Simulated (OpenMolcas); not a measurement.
# LiH (SMILES [LiH]): a chain of runs

Wanted: the energy (UHF/6-31G**), then a single-point energy (CASSCF(2,2)/6-31G**), then the energy (CASPT2(2,2)/6-31G**), then a single-point energy (SC-NEVPT2(2,2)/6-31G**), then the energy (MRCI(2,2)/6-31G**) of LiH. 

Program for the calculation: OpenMolcas 26.06.

### 1 The molecule

LiH has 2 atoms, charge 0, and is taken as a singlet. SMILES: `[LiH]`. The Li1–H2 distance was set to 2.792 Å, away from the relaxed value.

### 2 The energy at UHF/6-31G(d,p) (spherical functions) (run 1)

The input, step1.inp:

```
* HLi Hartree-Fock
>>> EXPORT MOLCAS_PRINT=2
&gateway
baslib=$CurrDir
coord
2
angstrom
Li       0.000000       0.000000      -1.196800
H        0.000000       0.000000       1.595700
basis=6-31Gss
group=NoSym
&seward
&scf
uhf
scramble=0.25
prorbitals=1 1
```

The basis set 6-31G** is read from a file made from the Basis Set Exchange's data (not shown).

Command:

```sh
$ export MOLCAS_MEM=1860
$ pymolcas step1.inp > step1.log
```

The log of the run:

```text
--- Start Module: gateway ---
[...]
--- Stop Module: gateway /rc=_RC_ALL_IS_WELL_ ---
--- Start Module: seward ---
[...]
      Basis functions           19
--- Stop Module: seward /rc=_RC_ALL_IS_WELL_ ---
--- Start Module: scf ---
[...]
       Convergence after  15 Iterations
[...]
::    Total SCF energy                                 -7.9379993081
[...]
      Total spin, S                                     0.5007285209
[...]
      Total electronic charge=    4.000000
      Total            charge=   -0.000000
[...]
      Dipole Moment (debye):
      Origin of the operator (angstrom)=    0.0000    0.0000   -0.8461
                   X= -9.7956E-14               Y=  1.8329E-13               Z= -2.7781E+00           Total=  2.7781E+00
      Quadrupole Moment (debye*angstrom):
[...]
--- Stop Module: scf /rc=_RC_ALL_IS_WELL_ ---
[...]
```

It took 1.7 s on 1 thread of Arm Neoverse V1, shared host; peak memory 0.37 GiB.

### 3 The energy at CASSCF(2,2)/6-31G(d,p) (spherical functions) (run 2)

The input, step2.input:

```
* HLi CASSCF

&GATEWAY
  BASLIB
  $CurrDir
  COORD
  2
  angstrom
  Li       0.000000       0.000000      -1.196800
  H        0.000000       0.000000       1.595700
  BASIS
  6-31Gss
  GROUP
  NoSym

&SEWARD

&RASSCF
  FILEORB
  $CurrDir/step1.UnaOrb
  SPIN
  1
  NACTEL
  2 0 0
  INACTIVE
  1
  RAS2
  2
  ORBLISTING
  Nothing
```

The basis set 6-31G** is read from a file made from the Basis Set Exchange's data (not shown).

Command:

```sh
$ export MOLCAS_MEM=1860
$ pymolcas step2.input > step2.log
```

The log of the run:

```text
--- Start Module: gateway ---
[...]
--- Stop Module: gateway /rc=_RC_ALL_IS_WELL_ ---
--- Start Module: seward ---
[...]
      Basis functions           19
--- Stop Module: seward /rc=_RC_ALL_IS_WELL_ ---
--- Start Module: rasscf ---
[...]
      Number of active orbitals                  2
[...]
      Spin quantum number                      0.0
[...]
      Active orbitals                            2
[...]
      Number of CSFs                             3
[...]
      Number of root(s) required                 1
[...]
      Convergence after 12 iterations
[...]
      printout of CI-coefficients larger than  0.05 for root  1
      energy=      -7.956073
      conf/sym  11     Coeff  Weight
             1  20  -0.94650 0.89586
             3  02   0.32271 0.10414
      Natural orbitals and occupation numbers for root  1
      sym 1:   1.791718   0.208282
      ************************************************************************************************************************
      *                                                    Final results                                                     *
[...]
::    RASSCF root number  1 Total energy:     -7.95607302
[...]
      Total electronic charge=    4.000000
      Total            charge=   -0.000000
[...]
      Dipole Moment (debye):
      Origin of the operator (angstrom)=    0.0000    0.0000   -0.8461
                   X= -6.0892E-13               Y= -9.5657E-13               Z= -5.6319E+00           Total=  5.6319E+00
      Quadrupole Moment (debye*angstrom):
[...]
--- Stop Module: rasscf /rc=_RC_ALL_IS_WELL_ ---
[...]
```

It took 1.7 s on 1 thread of Arm Neoverse V1, shared host; peak memory 0.37 GiB.

### 4 A single-point energy at CASPT2(2,2)/6-31G(d,p) (spherical functions) (run 3)

The input, step3.input:

```
&GATEWAY
 BasLib
 $CurrDir
 Coord
 2
 angstrom
 Li       0.000000       0.000000      -1.196800
 H        0.000000       0.000000       1.595700
 Basis
 6-31Gss
 Group
 NoSym

&SEWARD

&RASSCF
 FileOrb
 $CurrDir/step2.RasOrb
 Spin
 1
 Nactel
 2 0 0
 Inactive
 1
 Ras2
 2
 OrbListing
 Nothing

&CASPT2
 Imaginary
 0.1
 Frozen
 0
```

The basis set 6-31G** is read from a file made from the Basis Set Exchange's data (not shown).

Command:

```sh
$ export MOLCAS_MEM=1860
$ pymolcas step3.input > step3.log
```

The log of the run:

```text
--- Start Module: gateway ---
[...]
--- Stop Module: gateway /rc=_RC_ALL_IS_WELL_ ---
[...]
      Basis functions           19
[...]
--- Start Module: rasscf ---
[...]
      Number of active orbitals                  2
[...]
      Spin quantum number                      0.0
[...]
      Active orbitals                            2
[...]
      Number of CSFs                             3
[...]
      Number of root(s) required                 1
[...]
      Convergence after  4 iterations
[...]
      printout of CI-coefficients larger than  0.05 for root  1
      energy=      -7.956073
      conf/sym  11     Coeff  Weight
             1  20  -0.94650 0.89586
             3  02   0.32270 0.10414
      Natural orbitals and occupation numbers for root  1
      sym 1:   1.791725   0.208275
      ************************************************************************************************************************
      *                                                    Final results                                                     *
[...]
::    RASSCF root number  1 Total energy:     -7.95607302
[...]
      Total electronic charge=    4.000000
      Total            charge=   -0.000000
[...]
      Dipole Moment (debye):
      Origin of the operator (angstrom)=    0.0000    0.0000   -0.8461
                   X= -6.1662E-13               Y= -9.5887E-13               Z= -5.6320E+00           Total=  5.6320E+00
      Quadrupole Moment (debye*angstrom):
[...]
--- Stop Module: rasscf /rc=_RC_ALL_IS_WELL_ ---
--- Start Module: caspt2 ---
[...]
 ###    WARNING: User changed nr of frozen orbitals.                         ###
 ###############################################################################
[...]
      E2 (Variational):          -0.0029053914
      Total energy:              -7.9589784099
[...]
      Reference weight:           0.99875
[...]
::    CASPT2 Root  1     Total energy:     -7.95897841
[...]
--- Stop Module: caspt2 /rc=_RC_ALL_IS_WELL_ ---
[...]
```

It took 1.6 s on 1 thread of Arm Neoverse V1, shared host; peak memory 0.37 GiB.

### 5 The energy at SC-NEVPT2(2,2)/6-31G(d,p) (spherical functions) (run 4)

The input, step4.inp:

```
* HLi NEVPT2
>>> EXPORT MOLCAS_PRINT=2
&GATEWAY
BasLib = $CurrDir
Coord
2
angstrom
Li       0.000000       0.000000      -1.196800
H        0.000000       0.000000       1.595700
Basis = 6-31Gss
Group = NoSym
&SEWARD
&RASSCF
FileOrb = $CurrDir/step2.RasOrb
Spin = 1
Nactel = 2 0 0
Inactive = 1
Ras2 = 2
OrbListing = Nothing
&CASPT2
SC-NEVPT2
Frozen = 0
```

The basis set 6-31G** is read from a file made from the Basis Set Exchange's data (not shown).

Command:

```sh
$ export MOLCAS_MEM=1860
$ pymolcas step4.inp > step4.log
```

The log of the run:

```text
--- Start Module: gateway ---
[...]
--- Stop Module: gateway /rc=_RC_ALL_IS_WELL_ ---
[...]
      Basis functions           19
[...]
--- Start Module: rasscf ---
[...]
      Number of active orbitals                  2
[...]
      Spin quantum number                      0.0
[...]
      Active orbitals                            2
[...]
      Number of CSFs                             3
[...]
      Number of root(s) required                 1
[...]
      Convergence after  4 iterations
[...]
      printout of CI-coefficients larger than  0.05 for root  1
      energy=      -7.956073
      conf/sym  11     Coeff  Weight
             1  20  -0.94650 0.89586
             3  02   0.32270 0.10414
      Natural orbitals and occupation numbers for root  1
      sym 1:   1.791725   0.208275
      ************************************************************************************************************************
      *                                                    Final results                                                     *
[...]
::    RASSCF root number  1 Total energy:     -7.95607302
[...]
      Total electronic charge=    4.000000
      Total            charge=   -0.000000
[...]
      Dipole Moment (debye):
      Origin of the operator (angstrom)=    0.0000    0.0000   -0.8461
                   X= -6.1662E-13               Y= -9.5887E-13               Z= -5.6320E+00           Total=  5.6320E+00
      Quadrupole Moment (debye*angstrom):
[...]
--- Stop Module: rasscf /rc=_RC_ALL_IS_WELL_ ---
--- Start Module: caspt2 ---
[...]
 ###    WARNING: User changed nr of frozen orbitals.                         ###
 ###############################################################################
[...]
      E2 (Variational):          -0.0025035975
[...]
      E2 (Variational):          -0.0025035806
      Total energy:              -7.9585765991
[...]
      Reference weight:           0.99922
[...]
::    SC-NEVPT2 Root  1     Total energy:     -7.95857660
[...]
--- Stop Module: caspt2 /rc=_RC_ALL_IS_WELL_ ---
[...]
```

Run time: 1.6 s. Hardware: 1 thread of Arm Neoverse V1, shared host; peak memory 0.37 GiB.

### 6 A single-point energy at MRCI(2,2)/6-31G(d,p) (spherical functions) (run 5)

The input, step5.inp:

```
&GATEWAY
  BasLib
  $CurrDir
  Coord
  2
  angstrom
  Li       0.000000       0.000000      -1.196800
  H        0.000000       0.000000       1.595700
  Basis
  6-31Gss
  Group
  NoSym

&SEWARD

&RASSCF
  FileOrb
  $CurrDir/step2.RasOrb
  Spin
  1
  Nactel
  2 0 0
  Inactive
  1
  Ras2
  2
  OrbListing
  Nothing

&MOTRA
  LumOrb
  Frozen
  0

&GUGA
  Electrons
  4
  Spin
  1
  Inactive
  1
  Active
  2
  CIAll
  1

&MRCI
  SDCI
```

The basis set 6-31G** is read from a file made from the Basis Set Exchange's data (not shown).

Command:

```sh
$ export MOLCAS_MEM=1860
$ pymolcas step5.inp > step5.log
```

The log of the run:

```text
--- Start Module: gateway ---
[...]
--- Stop Module: gateway /rc=_RC_ALL_IS_WELL_ ---
[...]
      Basis functions           19
[...]
      Number of active orbitals                  2
[...]
      Spin quantum number                      0.0
[...]
      Active orbitals                            2
[...]
      Number of CSFs                             3
[...]
      Number of root(s) required                 1
[...]
      Convergence after  4 iterations
[...]
      printout of CI-coefficients larger than  0.05 for root  1
      energy=      -7.956073
      conf/sym  11     Coeff  Weight
             1  20  -0.94650 0.89586
             3  02   0.32270 0.10414
      Natural orbitals and occupation numbers for root  1
      sym 1:   1.791725   0.208275
      ************************************************************************************************************************
      *                                                    Final results                                                     *
[...]
::    RASSCF root number  1 Total energy:     -7.95607302
[...]
      Dipole Moment (debye):
      Origin of the operator (angstrom)=    0.0000    0.0000   -0.8461
                   X= -6.1662E-13               Y= -9.5887E-13               Z= -5.6320E+00           Total=  5.6320E+00
      Quadrupole Moment (debye*angstrom):
[...]
      *** WARNING: Default frozen orbitals is overwritten by user input.
      *** Default values:   1
[...]
--- Start Module: guga ---
[...]
--- Stop Module: guga /rc=_RC_ALL_IS_WELL_ ---
--- Start Module: mrci ---
[...]
       (But an ACPF correction will be computed)
       USE THE DEFAULT ACPF G-VALUE GFAC=  0.50000000000000000
[...]
                      CI ENERGY:    -7.95951240
[...]
                ACPF CORRECTION:    -0.00000339
[...]
      Total electronic charge=    4.000000
      Total            charge=   -0.000000
[...]
     ACPF CORRECTION:     -0.00000339
[...]
  CI State   1     Total energy:     -7.95951240     QDav:     -0.00000679     QACPF:     -0.00000339
[...]
--- Stop Module: mrci /rc=_RC_ALL_IS_WELL_ ---
[...]
```

Wall time 1.7 s (1 thread of Arm Neoverse V1, shared host); peak memory 0.37 GiB.

### 7 Outcome

```
                                                     quantity        value
                             run 1, UHF/6-31G**: total energy  -7.93800 Eh
                            run 1, UHF/6-31G**: dipole moment       2.78 D
                              run 1, UHF/6-31G**: HOMO energy     -5.52 eV
                              run 1, UHF/6-31G**: LUMO energy      0.22 eV
                            run 1, UHF/6-31G**: HOMO–LUMO gap      5.74 eV
                                     run 1, UHF/6-31G**: ⟨S²⟩        0.751
                     run 2, CASSCF(2,2)/6-31G**: total energy  -7.95607 Eh
   run 2, CASSCF(2,2)/6-31G**: dipole moment (CASSCF density)       5.63 D
                     run 3, CASPT2(2,2)/6-31G**: total energy  -7.95898 Eh
   run 3, CASPT2(2,2)/6-31G**: dipole moment (CASSCF density)       5.63 D
                  run 4, SC-NEVPT2(2,2)/6-31G**: total energy  -7.95858 Eh
run 4, SC-NEVPT2(2,2)/6-31G**: dipole moment (CASSCF density)       5.63 D
                       run 5, MRCI(2,2)/6-31G**: total energy  -7.95951 Eh
     run 5, MRCI(2,2)/6-31G**: dipole moment (CASSCF density)       5.63 D
```

What this shows: ⟨S²⟩ (run 1, UHF/6-31G**) is 0.75 where a pure singlet has 0.00: the reference is spin-contaminated.
